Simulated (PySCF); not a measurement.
**C4H6O2: a tour of settings**

Which settings matter for C4H6O2 (`CCC(=O)C=O`)?

Computed with PySCF 2.14.0, with density-fitted response routines of our own, on a single molecule, in the gas phase or a continuum. Atoms are numbered from 0 throughout.

### Step 1. The molecule as given

12 atoms, charge 0, multiplicity 1; geometry from: GFN2-xTB.

Bonds of the start (Å): C0–C1 1.52, C1–C2 1.50, C2–O3 1.21, C2–C4 1.53, C4–O5 1.20, C0–H6 1.09, C0–H7 1.09, C0–H8 1.09, C1–H9 1.09, C1–H10 1.09, C4–H11 1.11.

### Step 2. Excited states and response: wB97X-D/ANO-RCC-VDZP

What the job is given:

```
{"job": {"kind": "uv", "xc": "wB97X-D", "basis": "ANO-RCC-VDZP", "nstates": 6, "ntriplets": 5, "tda": false, "scf": {"conv": 1e-07}}, "charge": 0, "multiplicity": 1}
C      1.728664    -0.044769    -0.235336
C      0.233610    -0.109385    -0.506667
C     -0.587774     0.135928     0.723494
O     -0.153731     0.365123     1.824286
C     -2.099088     0.076372     0.498388
O     -2.617668    -0.142055    -0.559454
H      2.008918    -0.791292     0.503557
H      2.290008    -0.224799    -1.147954
H      1.997309     0.933083     0.156359
H     -0.065965     0.629510    -1.255417
H     -0.055516    -1.085659    -0.906089
H     -2.677568     0.257259     1.422935
```

Level: TDDFT wB97X-D/ANO-RCC-VDZP, vertical, gas phase, core orbitals frozen in the response.

On the command line:

```
$ OMP_NUM_THREADS=1 python probes_run.py task.json out
```

This one command runs all jobs of the session in turn.

Log:

```text
final grid: 99480 points
cycle   1  E = -306.2069161523  dE =  1.066e+00  |g| = 1.076e+00  |ddm| = 4.780e+00
cycle   2  E = -305.8326537177  dE =  3.743e-01  |g| = 1.845e+00  |ddm| = 2.185e+00
cycle   3  E = -306.4566103449  dE = -6.240e-01  |g| = 6.775e-02  |ddm| = 1.301e+00
cycle   4  E = -306.4575886591  dE = -9.783e-04  |g| = 3.482e-02  |ddm| = 8.868e-02
cycle   5  E = -306.4578725674  dE = -2.839e-04  |g| = 1.091e-02  |ddm| = 3.759e-02
cycle   6  E = -306.4579020566  dE = -2.949e-05  |g| = 5.433e-03  |ddm| = 1.591e-02
cycle   7  E = -306.4579084777  dE = -6.421e-06  |g| = 1.944e-03  |ddm| = 6.719e-03
cycle   8  E = -306.4579095745  dE = -1.097e-06  |g| = 3.546e-04  |ddm| = 3.486e-03
cycle   9  E = -306.4579096191  dE = -4.452e-08  |g| = 7.690e-05  |ddm| = 5.892e-04
converged SCF energy = -306.4579096191

Static polarisability (au): isotropic 47.751, principal 33.588 52.613 57.051

Singlet excitations
state   eV       nm        f      main configurations
  1   2.7858    445.1   0.00010   H->L 0.98
  2   4.5361    273.3   0.00005   H-1->L 0.88, H->L+2 0.10
  3   6.7547    183.6   0.00004   H->L+2 0.81, H-1->L 0.11
  4   7.0752    175.2   0.04230   H-2->L 0.96
  5   7.2000    172.2   0.00011   H-3->L 0.81, H-4->L 0.12
  6   7.4009    167.5   0.03113   H->L+1 0.79, H->L+3 0.16

Triplet excitations (Tamm-Dancoff, eV): 2.2511 3.9411 5.2010 5.9482 6.5731
```

It took 14 s on 1 thread of Arm Neoverse V2, shared host; peak memory 0.58 GiB.

Frontier orbitals and where they lie:

```csv
orbital,eV,atoms
HOMO−3,-12.55,"C0 35 %, C1 22 %, H8 8 %"
HOMO−2,-12.10,"C0 24 %, C1 22 %, H6 10 %"
HOMO−1,-11.29,"O5 37 %, O3 34 %, C4 11 %"
HOMO,-9.31,"O3 29 %, O5 26 %, C4 15 %"
LUMO,-0.81,"C4 28 %, O5 23 %, C2 22 %"
LUMO+1,1.94,"H7 19 %, H9 16 %, H10 16 %"
LUMO+2,2.74,"C2 29 %, C4 21 %, O5 12 %"
```

With each of the 6 states as a Gaussian band of 0.4 eV half-width at 1/e, the curve within the window shown has maxima at 172 nm (ε 2,500) L/(mol cm). Beyond the last state computed it falls off for lack of states. The curve at chosen wavelengths:

```
 nm  ε (L/mol/cm)
161           867
177          2138
193           125
210             0
226             0
242             0
258             1
275             2
291             1
307             0
323             0
340             0
356             0
372             1
388             1
405             3
421             3
437             4
453             4
470             4
486             3
502             2
518             2
535             1
551             1
567             0
```

Further results of this job:

```csv
property,computed
dipole moment (D),1.11
polarisability (Å³),7.08
HOMO–LUMO gap (eV),8.50
−ε(HOMO) (eV),9.31
```

### Step 3. Shielding tensors: BLYP/MINI

Same as in step 2 but for these lines:

```diff
@@ -1,2 +1,2 @@
-{"job": {"kind": "uv", "xc": "wB97X-D", "basis": "ANO-RCC-VDZP", "nstates": 6, "ntriplets": 5, "tda": false, "scf": {"conv": 1e-07}}, "charge": 0, "multiplicity": 1}
+{"job": {"kind": "nmr", "xc": "BLYP", "basis": "MINI", "pop": true, "scf": {"guess": "random", "max_cycle": 74}}, "charge": 0, "multiplicity": 1}
 C      1.728664    -0.044769    -0.235336
```

Method: GIAO BLYP/MINI NMR shielding, non-relativistic, gas phase.

Log:

```text
start from random orthonormal orbitals
final grid: 99480 points
cycle   1  E = -294.7913372899  dE = -6.208e+01  |g| = 2.851e+00  |ddm| = 1.944e+01
cycle   2  E = -247.8463104492  dE =  4.695e+01  |g| = 4.363e+00  |ddm| = 2.548e+01
cycle   3  E = -290.8474746696  dE = -4.300e+01  |g| = 4.052e+00  |ddm| = 2.593e+01
cycle   4  E = -298.7913666543  dE = -7.944e+00  |g| = 2.719e+00  |ddm| = 9.971e+00
cycle   5  E = -300.3849182429  dE = -1.594e+00  |g| = 2.353e+00  |ddm| = 1.798e+00
cycle   6  E = -299.3691062522  dE =  1.016e+00  |g| = 2.513e+00  |ddm| = 1.438e+00
cycle   7  E = -299.5948758558  dE = -2.258e-01  |g| = 2.520e+00  |ddm| = 3.565e-01
cycle   8  E = -299.9316020038  dE = -3.367e-01  |g| = 2.473e+00  |ddm| = 4.235e-01
cycle   9  E = -299.0896094302  dE =  8.420e-01  |g| = 2.507e+00  |ddm| = 2.129e+00
cycle  10  E = -291.3668361233  dE =  7.723e+00  |g| = 3.042e+00  |ddm| = 9.646e+00
cycle  11  E = -251.8746464542  dE =  3.949e+01  |g| = 5.194e+00  |ddm| = 2.561e+01
cycle  12  E = -303.7378655273  dE = -5.186e+01  |g| = 7.497e-01  |ddm| = 2.303e+01
cycle  13  E = -303.5279285028  dE =  2.099e-01  |g| = 1.185e+00  |ddm| = 2.610e+00
cycle  14  E = -303.9318692722  dE = -4.039e-01  |g| = 8.995e-02  |ddm| = 1.645e+00
cycle  15  E = -303.9320022687  dE = -1.330e-04  |g| = 1.031e-01  |ddm| = 2.778e-01
cycle  16  E = -303.9333750201  dE = -1.373e-03  |g| = 7.751e-02  |ddm| = 2.198e-01
cycle  17  E = -303.9352296147  dE = -1.855e-03  |g| = 3.152e-02  |ddm| = 1.059e-01
cycle  18  E = -303.9355987793  dE = -3.692e-04  |g| = 6.998e-03  |ddm| = 6.178e-02
cycle  19  E = -303.9356126918  dE = -1.391e-05  |g| = 2.868e-03  |ddm| = 1.154e-02
cycle  20  E = -303.9356154120  dE = -2.720e-06  |g| = 1.817e-04  |ddm| = 4.599e-03
cycle  21  E = -303.9356154236  dE = -1.163e-08  |g| = 5.623e-05  |ddm| = 4.437e-04
cycle  22  E = -303.9356154249  dE = -1.246e-09  |g| = 4.476e-06  |ddm| = 1.400e-04
cycle  23  E = -303.9356154249  dE = -1.103e-11  |g| = 9.857e-07  |ddm| = 1.709e-05
converged SCF energy = -303.9356154249

GIAO shielding tensors (ppm)
atom      isotropic    diamagn.    paramagn.     s11        s22        s33       span
  0 C      198.502     238.239     -39.737    196.781    198.235    200.490      3.708
  1 C      179.210     235.645     -56.435    161.507    183.686    192.438     30.931
  2 C       83.814     242.276    -158.463      0.770    101.396    149.276    148.506
  3 O     -424.709     383.303    -808.012  -1229.412   -497.173    452.458   1681.869
  4 C       81.039     245.840    -164.801      5.583    101.028    136.506    130.923
  5 O     -439.152     383.478    -822.630  -1271.619   -503.895    458.059   1729.678
  6 H       28.984      25.666       3.318     24.436     26.415     36.100     11.665
  7 H       29.175      27.064       2.111     23.634     26.640     37.250     13.616
  8 H       28.975      25.629       3.346     24.420     26.423     36.082     11.662
  9 H       27.233      25.306       1.926     21.787     26.578     33.333     11.546
 10 H       27.232      25.357       1.875     21.789     26.588     33.321     11.532
 11 H       18.683      25.577      -6.894     15.922     19.131     20.997      5.075
```

Run time: 5.7 s. Hardware: 1 thread of Arm Neoverse V2, shared host; peak memory 0.44 GiB.

The run ended normally, but its values are not to be used for the molecule: the basis MINI is minimal.

### Step 4. Shielding tensors: OLYP/ANO-RCC-VDZP in chloroform

Same as in step 3 but for these lines:

```diff
@@ -1,2 +1,2 @@
-{"job": {"kind": "nmr", "xc": "BLYP", "basis": "MINI", "pop": true, "scf": {"guess": "random", "max_cycle": 74}}, "charge": 0, "multiplicity": 1}
+{"job": {"kind": "nmr", "xc": "OLYP", "basis": "ANO-RCC-VDZP", "solvent": "chloroform", "pop": false, "scf": {"damp": 0.3, "guess": "sap"}}, "charge": 0, "multiplicity": 1}
 C      1.728664    -0.044769    -0.235336
```

Method: GIAO OLYP/ANO-RCC-VDZP NMR shielding, non-relativistic, IEF-PCM chloroform.

Log:

```text
damping 0.30 in the first 6 cycles
final grid: 99480 points
cycle   1  E = -295.3613835452  dE =  8.520e+00  |g| = 4.969e+00  |ddm| = 1.940e+01
cycle   2  E = -282.5706324676  dE =  1.279e+01  |g| = 8.521e+00  |ddm| = 2.059e+01
cycle   3  E = -275.4897744556  dE =  7.081e+00  |g| = 7.568e+00  |ddm| = 1.890e+01
cycle   4  E = -246.0408678260  dE =  2.945e+01  |g| = 1.015e+01  |ddm| = 1.891e+01
cycle   5  E = -245.0425513491  dE =  9.983e-01  |g| = 9.923e+00  |ddm| = 1.436e+01
cycle   6  E = -197.8156772463  dE =  4.723e+01  |g| = 1.384e+01  |ddm| = 1.664e+01
cycle   7  E = -194.9463554012  dE =  2.869e+00  |g| = 1.118e+01  |ddm| = 2.125e+01
cycle   8  E = -280.0075548716  dE = -8.506e+01  |g| = 4.366e+00  |ddm| = 3.996e+01
cycle   9  E = -242.0156179263  dE =  3.799e+01  |g| = 1.262e+01  |ddm| = 3.757e+01
cycle  10  E = -254.3135763953  dE = -1.230e+01  |g| = 1.169e+01  |ddm| = 2.140e+00
cycle  11  E = -258.5526197543  dE = -4.239e+00  |g| = 1.114e+01  |ddm| = 8.918e-01
cycle  12  E = -262.9218979761  dE = -4.369e+00  |g| = 1.003e+01  |ddm| = 2.613e+00
cycle  13  E = -265.8555676476  dE = -2.934e+00  |g| = 9.939e+00  |ddm| = 2.862e+00
cycle  14  E = -270.2354334000  dE = -4.380e+00  |g| = 9.132e+00  |ddm| = 2.287e+00
cycle  15  E = -270.0579849327  dE =  1.774e-01  |g| = 8.961e+00  |ddm| = 2.793e+00
cycle  16  E = -273.4320760759  dE = -3.374e+00  |g| = 8.626e+00  |ddm| = 2.954e+00
cycle  17  E = -238.8444084152  dE =  3.459e+01  |g| = 1.148e+01  |ddm| = 1.294e+01
cycle  18  E = -291.1491755295  dE = -5.230e+01  |g| = 4.943e+00  |ddm| = 2.291e+01
cycle  19  E = -286.4011669351  dE =  4.748e+00  |g| = 6.737e+00  |ddm| = 2.265e+01
cycle  20  E = -303.1613921415  dE = -1.676e+01  |g| = 3.045e+00  |ddm| = 8.180e+00
cycle  21  E = -303.0622278097  dE =  9.916e-02  |g| = 3.088e+00  |ddm| = 4.226e+00
cycle  22  E = -306.1969085231  dE = -3.135e+00  |g| = 1.070e+00  |ddm| = 4.303e+00
cycle  23  E = -306.2945382663  dE = -9.763e-02  |g| = 8.422e-01  |ddm| = 1.465e+00
cycle  24  E = -306.4234502540  dE = -1.289e-01  |g| = 4.289e-01  |ddm| = 9.891e-01
cycle  25  E = -306.4574734110  dE = -3.402e-02  |g| = 1.567e-01  |ddm| = 3.444e-01
cycle  26  E = -306.4615615509  dE = -4.088e-03  |g| = 9.889e-02  |ddm| = 2.154e-01
cycle  27  E = -306.4635551878  dE = -1.994e-03  |g| = 2.704e-02  |ddm| = 9.984e-02
cycle  28  E = -306.4637229528  dE = -1.678e-04  |g| = 4.303e-03  |ddm| = 2.719e-02
cycle  29  E = -306.4637273249  dE = -4.372e-06  |g| = 6.993e-04  |ddm| = 4.365e-03
cycle  30  E = -306.4637273940  dE = -6.913e-08  |g| = 4.709e-04  |ddm| = 1.121e-03
cycle  31  E = -306.4637274494  dE = -5.534e-08  |g| = 3.198e-05  |ddm| = 5.193e-04
cycle  32  E = -306.4637274496  dE = -2.723e-10  |g| = 8.930e-06  |ddm| = 5.303e-05
converged SCF energy = -306.4637274496

GIAO shielding tensors (ppm)
atom      isotropic    diamagn.    paramagn.     s11        s22        s33       span
  0 C      178.172     237.218     -59.047    174.409    176.311    183.795      9.386
  1 C      151.316     244.795     -93.479    126.320    157.030    170.597     44.276
  2 C      -13.272     250.364    -263.636   -106.697    -24.764     91.645    198.342
  3 O     -265.239     400.825    -666.064   -808.439   -377.223    389.944   1198.382
  4 C       -0.455     246.059    -246.514    -78.005      0.935     75.704    153.708
  5 O     -282.827     400.575    -683.402   -844.619   -377.756    373.894   1218.513
  6 H       30.701      30.279       0.421     27.260     28.389     36.454      9.193
  7 H       30.705      29.083       1.622     26.246     29.097     36.773     10.527
  8 H       30.691      30.301       0.390     27.242     28.398     36.435      9.193
  9 H       28.598      32.341      -3.743     24.115     28.421     33.257      9.142
 10 H       28.596      32.323      -3.727     24.115     28.419     33.254      9.140
 11 H       22.126      28.098      -5.972     21.641     22.314     22.424      0.783
```

It took 24 s on 1 thread of Arm Neoverse V2, shared host; peak memory 0.65 GiB.

No reference compound was run at this level, so shieldings alone are listed. Atoms listed in one row are averaged.

```csv
atoms,environment,σ (ppm)
C2,ketone carbonyl carbon,-13.3
C4,aldehyde carbonyl carbon,-0.5
C1,sp3 CH2 α to a carbonyl,151.3
C0,methyl carbon,178.2
H11,hydrogen on an aldehyde carbonyl carbon,22.13
"H9, H10",hydrogen on an sp3 CH2 α to a carbonyl,28.60
"H6, H7, H8",hydrogen on a methyl carbon,30.70
O5,aldehyde oxygen,-282.8
O3,ketone oxygen,-265.2
```

(Part 1 of 2 ends here.)
